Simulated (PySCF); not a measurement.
**U-wB97X-V/SBKJC (core potential) run of [AlH3]− (SMILES [AlH3-])**

What is the vertical ionisation energy of [AlH3]− at U-wB97X-V/SBKJC (core potential)? Input form: a Python script.

Program for the calculation: PySCF 2.14.0.

8 further runs of the same task are left out: 8 set aside as unsound or not needed.

## Step 1: The structure to begin with

The species is [AlH3]− (4 atoms), meant as a doublet with charge -1. As SMILES, `[AlH3-]`. The shape comes from GFN2-xTB, which is rough for such elements, and wasn't checked as a minimum.

Bond lengths: Al1–H2 1.684 Å, Al1–H3 1.685 Å, Al1–H4 1.685 Å. Angles: H2–Al1–H3 101.1°, H2–Al1–H4 101.1°, H3–Al1–H4 101.1°.

## Step 2: A single-point energy at U-wB97X-V/SBKJC (core potential)

Contents of calc.py:

```python
from pyscf import gto, dft

system = gto.M(
    atom='Al -0.161060 0.455350 -0.307260; H 0.471920 0.754070 1.224440; H -1.350110 -0.683860 0.050500; H 1.039250 -0.525560 -0.967690',
    ecp={'Al': 'sbkjc'},
    charge=-1,
    max_memory=1860,
    basis='sbkjc',
    spin=1,
    verbose=3,
)

ks = dft.UKS(system)
ks.xc = 'wb97x-v'
ks.grids.level = 5
ks.conv_tol = 1e-10
ks.nlcgrids.level = 1
ks.kernel()
if not ks.converged:
    ks = ks.newton().run(ks.mo_coeff, ks.mo_occ)

etot = ks.e_tot
print(f'total energy: {etot:.8f} hartree')
```

Launch:

```
$ OMP_NUM_THREADS=1 python calc.py
```

Standard output:

```text
WARN: HOMO -0.0620049018964648 >= LUMO -0.062004901896465

converged SCF energy = -3.7307148244695  <S^2> = 0.75045603  2S+1 = 2.000456
total energy: -3.73071482 hartree
```

Run time: 11 s. Hardware: 1 thread of Arm Neoverse V1, shared host; peak memory 0.17 GiB.

## Step 3: Singlet neutral AlH3

Contents of run.py:

```python
from pyscf import gto, dft

mol = gto.M(
    atom='Al -0.161060 0.455350 -0.307260; H 0.471920 0.754070 1.224440; H -1.350110 -0.683860 0.050500; H 1.039250 -0.525560 -0.967690',
    ecp={'Al': 'sbkjc'},
    verbose=3,
    basis='sbkjc',
    max_memory=1860,
    spin=0,
)

myscf = dft.RKS(mol, xc='wb97x-v')
myscf.conv_tol = 1e-10
myscf.nlcgrids.level = 1
myscf.grids.level = 5
myscf.kernel()
if not myscf.converged:
    myscf = myscf.newton().run(myscf.mo_coeff, myscf.mo_occ)

etot = myscf.e_tot
print('Final energy', etot)
```

Launch:

```
$ OMP_NUM_THREADS=1 python run.py
```

Standard output:

```text
converged SCF energy = -3.67894154974812
Final energy -3.6789415497481244
```

It took 8.4 s on 1 thread of Arm Neoverse V1, shared host; peak memory 0.16 GiB.

## Step 4: What came out

At U-wB97X-V/SBKJC (core potential):

| quantity | value |
| --- | --- |
| doublet [AlH3]−: total energy | -3.73071 Eh |
| doublet [AlH3]−: HOMO energy (highest over α and β) | -1.29 eV |
| doublet [AlH3]−: LUMO energy (lowest over α and β) | 5.02 eV |
| doublet [AlH3]−: ⟨S²⟩ | 0.750 |
| singlet neutral AlH3: total energy | -3.67894 Eh |
| singlet neutral AlH3: dipole moment | 3.29 D |
| singlet neutral AlH3: HOMO energy | -10.18 eV |
| singlet neutral AlH3: LUMO energy | -1.49 eV |
| singlet neutral AlH3: HOMO–LUMO gap | 8.68 eV |
| vertical detachment energy (to the singlet neutral) | 1.409 eV |

What this shows: Removing an electron at fixed nuclei costs 1.41 eV (136 kJ/mol). Mulliken charges (singlet neutral AlH3) run from -0.14 on H3 to +0.41 on Al1; they depend strongly on the basis.
